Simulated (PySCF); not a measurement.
Predicted microwave data (PySCF, PBE0-D3(BJ)/def2-SVP geometry optimisation, gas phase) for one isomer of C5H12S:

| Property | Result |
| --- | --- |
| Rotational constants | A = 5216, B = 1305, C = 1247 MHz |
| Dipole components | \|μa\| = 0.46 D, \|μb\| = 0.36 D, \|μc\| = 1.39 D |
| Inertial defect | -78.74 u·Å² |
| κ | -0.97 |

**Question.** Which candidate fits, each taken in the one conformer that was computed?
A. `[CH3:1][C:2]([CH3:3])([CH3:4])[CH2:5][SH:6]` with C2–C5–S6–H 75°
B. `[CH3:1][CH2:2][C@H:3]([CH3:4])[S:5][CH3:6]` with C1–C2–C3–C4 -174°, C2–C3–S5–C6 62° (2-(methylthio)butane)
C. `[CH3:1][CH2:2][C@H:3]([CH3:4])[CH2:5][SH:6]` with C1–C2–C3–C4 -175°, C2–C3–C5–S6 58°, C3–C5–S6–H 70°
D. `[CH3:1][CH2:2][CH2:3][C@H:4]([CH3:5])[SH:6]` with C1–C2–C3–C4 -178°, C2–C3–C4–C5 -171°, C3–C4–S6–H 65° (2-pentanethiol)
E. `[CH3:1][CH2:2][CH2:3][CH2:4][CH2:5][SH:6]` with C1–C2–C3–C4 180°, C2–C3–C4–C5 179°, C3–C4–C5–S6 177°, C4–C5–S6–H 63°
F. `[CH3:1][CH2:2][CH2:3][CH2:4][S:5][CH3:6]` with C1–C2–C3–C4 178°, C2–C3–C4–S5 -62°, C3–C4–S5–C6 -69° (butyl methyl sulfide)

**Answer.** F. It is CCCCSC, a near-prolate asymmetric top, point group C1. The candidates at the same level (rigid rotor, commonest isotopes):

```csv
SMILES,A (MHz),B (MHz),C (MHz),μa (D),μb (D),μc (D),Δ (u·Å²),point group,rotor
CCC[C@H](C)S,4268,1508,1197,0.56,1.36,0.46,-31.44,C1,asymmetric top
CC[C@H](C)CS,3202,2028,1484,0.76,1.22,0.58,-66.49,C1,asymmetric top
CC[C@H](C)SC,3143,2223,1692,0.55,0.66,1.31,-89.36,C1,asymmetric top
CC(C)(C)CS,4336,1693,1687,1.27,0.45,0.75,-115.45,–,–
CCCCCS,14464,792.3,772.2,1.55,0.10,0.76,-18.35,–,–
CCCCSC,5216,1305,1247,0.46,0.36,1.39,-78.74,C1,near-prolate asymmetric top
```

`CC(C)(C)CS` has C 35 % too high; `CCCCCS` has A 177 % too high; `CC[C@H](C)CS` has B 55 % too high; `CC[C@H](C)SC` has B 70 % too high; `CCC[C@H](C)S` has A 18 % too low. No structure here is proved a minimum.

Run times: 6 timed runs behind this (PBE0-D3(BJ)/def2-SVP geometry optimisation; inputs of 18 atoms) took 35 to 69 s of wall time each (median 42 s), on one thread of various Arm Neoverse and Intel Xeon processors (where recorded). Some hosts were shared, so the times are rough.
